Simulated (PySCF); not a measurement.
Geometries of 5 isomers of C4H6N2, from PBE0-D3(BJ)/def2-SVP geometry optimisation, gas phase (PySCF). One conformer each, no zero-point energy, no frequencies.

Question: Which is lowest in electronic energy at this level?
A.
```xyz
12
angstrom
C      1.900   -0.023    0.176
C      0.409   -0.060    0.116
C     -0.445    0.570   -0.823
C     -1.721    0.217   -0.430
N     -1.567   -0.565    0.661
N     -0.296   -0.747    1.009
H      2.247    0.349    1.151
H      2.327   -1.028    0.038
H      2.307    0.632   -0.607
H     -0.163    1.196   -1.666
H     -2.702    0.458   -0.835
H     -2.296   -1.001    1.210
```
B.
```xyz
12
angstrom
C      1.813    0.009    0.314
C      0.340    0.117    0.144
N     -0.452    0.947    0.783
C     -1.714    0.703    0.317
C     -1.694   -0.295   -0.625
N     -0.373   -0.658   -0.724
H      2.125    0.743    1.067
H      2.353    0.220   -0.623
H      2.116   -0.993    0.659
H     -2.579    1.257    0.682
H     -2.475   -0.766   -1.216
H      0.003   -1.373   -1.332
```
C.
```xyz
12
angstrom
C     -1.752   -0.147    0.557
N     -0.383   -0.120    0.115
C      0.461    0.940    0.101
C      1.650    0.490   -0.442
C      1.402   -0.870   -0.724
N      0.170   -1.222   -0.384
H     -1.998    0.812    1.030
H     -2.430   -0.316   -0.292
H     -1.892   -0.956    1.287
H      0.161    1.916    0.476
H      2.562    1.059   -0.603
H      2.076   -1.607   -1.160
```
D.
```xyz
12
angstrom
C     -0.637   -0.875   -1.499
C     -0.343    0.042   -0.566
C      0.058    1.366   -0.952
N      0.395    2.446   -1.206
C     -0.352   -0.222    0.929
N      0.887    0.054    1.613
H     -0.932   -1.885   -1.200
H     -0.598   -0.648   -2.566
H     -0.637   -1.275    1.082
H     -1.148    0.386    1.391
H      1.662   -0.443    1.180
H      1.113    1.047    1.583
```
E.
```xyz
12
angstrom
C      2.171   -0.254   -0.084
N      0.831   -0.291    0.426
C     -0.131   -0.216   -0.384
C     -1.557   -0.270    0.101
C     -2.347    0.863   -0.368
N     -2.956    1.766   -0.758
H      2.704   -1.166    0.229
H      2.236   -0.162   -1.186
H      2.709    0.591    0.375
H      0.011   -0.118   -1.481
H     -2.040   -1.195   -0.260
H     -1.552   -0.298    1.201
```

Answer: B. That is `Cc1ncc[nH]1`, 12.1 kcal/mol below the next.

```json
{"SMILES": "Cc1ncc[nH]1", "atoms numbered as above": "[CH3:1][c:2]1[n:3][cH:4][cH:5][nH:6]1", "E (Eh)": "-265.05153", "relative (kcal/mol)": "0.0", "relative (kJ/mol)": "0.0", "dipole (D)": "3.68"}
{"SMILES": "Cc1cc[nH]n1", "atoms numbered as above": "[CH3:1][c:2]1[cH:3][cH:4][nH:5][n:6]1", "E (Eh)": "-265.03228", "relative (kcal/mol)": "12.1", "relative (kJ/mol)": "50.5", "dipole (D)": "1.92"}
{"SMILES": "Cn1cccn1", "atoms numbered as above": "[CH3:1][n:2]1[cH:3][cH:4][cH:5][n:6]1", "E (Eh)": "-265.02387", "relative (kcal/mol)": "17.4", "relative (kJ/mol)": "72.6", "dipole (D)": "2.38"}
{"SMILES": "C/N=C/CC#N", "atoms numbered as above": "[CH3:1]/[N:2]=[CH:3]/[CH2:4][C:5]#[N:6]", "E (Eh)": "-264.99219", "relative (kcal/mol)": "37.2", "relative (kJ/mol)": "155.8", "dipole (D)": "3.70"}
{"SMILES": "C=C(C#N)CN", "atoms numbered as above": "[CH2:1]=[C:2]([C:3]#[N:4])[CH2:5][NH2:6]", "E (Eh)": "-264.99103", "relative (kcal/mol)": "38.0", "relative (kJ/mol)": "158.8", "dipole (D)": "3.14"}
```

As drawn, the lowest has an aromatic ring, which the highest lacks; the highest has a C≡N group and a C=C bond outside aromatic rings, which the lowest lacks.

Cost: 5 timed runs behind this (PBE0-D3(BJ)/def2-SVP geometry optimisation; inputs of 12 atoms) took 24 to 75 s of wall time each (median 29 s), on one thread of Arm Neoverse V1 (where recorded). Some hosts were shared, so the times are rough.
